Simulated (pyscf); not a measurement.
## Concerted fragmentation: `[CH3][O][In][OH]` [doublet] + `[H][H]` → `[CH3][O][In]` [singlet] + `[OH2]` + `[H]` [doublet]

Gas phase, doublet surface, charge 0. Bonds broken: In2–O4, H8–H10. Bonds formed: O4–H10. Optimised with ωB97X-D3(BJ)/def2-SVP in PySCF.

Transition state (Å):

```xyz
10

C      0.8964     0.0705     0.5102
In    -1.8561     1.7161    -0.3688
O     -0.4630     0.1442     0.2066
O     -2.7480     0.1048    -1.4530
H      1.1085    -0.8070     1.1478
H      1.2081     0.9666     1.0805
H      1.5307     0.0100    -0.3950
H     -1.1558    -1.2852    -0.5864
H     -3.6949    -0.0835    -1.5213
H     -1.8678    -1.0390    -1.0412
```

One imaginary mode, 931i cm⁻¹; descent along it reached the two sides named, in the forms told below.

```json
[
 {"bond": "In2–O4", "change": "breaks", "reactant side (Å)": "2.016", "saddle": "2.137", "product side": "2.529"},
 {"bond": "H8–H10", "change": "breaks", "reactant side (Å)": "0.762", "saddle": "0.880", "product side": "3.0"},
 {"bond": "O4–H10", "change": "forms", "reactant side (Å)": "4.1", "saddle": "1.501", "product side": "0.998"}
]
```

Electronic energies relative to the separated reactants (kJ/mol):

```
level                   barrier  reaction energy  reverse barrier
----------------------  -------  ---------------  ---------------
ωB97X-D3(BJ)/def2-TZVP    122.1           +121.3              0.8
PBE/def2-TZVP              66.9           +111.3            -44.4
r²SCAN/def2-TZVP           84.8           +131.5            -46.6
B3LYP-D3(BJ)/def2-TZVP     78.6           +111.8            -33.2
PBE0-D3(BJ)/def2-TZVP      91.9           +106.1            -14.2
M06-2X/def2-TZVP          131.6           +128.6              3.0
ωB97M-D3(BJ)/def2-TZVP    114.4           +107.4              7.1
HF/def2-TZVP              183.7            +67.6            116.1
```

With ωB97M-D3(BJ)/def2-TZVP energies and thermal terms (ideal gas, 1 atm, RRHO with modes under 100 cm⁻¹ raised to 100, one conformer, R ln 2 for chiral ones without a mode under 150 cm⁻¹), in kJ/mol:

```
T (K)    ΔH‡    ΔG‡      ΔH     ΔG
-----  -----  -----  ------  -----
298    112.0  145.4  +104.9  +68.6
600    110.8  179.8  +102.1  +32.7
900    111.3  214.2   +99.0   -1.3
1200   112.6  248.3   +96.2  -34.3
```

On the product side the descent ends in a bound adduct (not fully relaxed), 60.0 kJ/mol under the separated species and 60.8 kJ/mol under the saddle at ωB97X-D3(BJ)/def2-TZVP. At PBE, r²SCAN, B3LYP-D3(BJ), PBE0-D3(BJ) the saddle lies under the separated products, which points to a path from their complex (located at ωB97X-D3(BJ) alone), and parting the products costs more than the saddle. This saddle turned up in a search for another step; its sides and bond changes are read from the two ends of the descent. This is the saddle that the search found; another between the same sides may lie lower. Elements past Kr carry the def2 core potentials, without spin-orbit coupling.
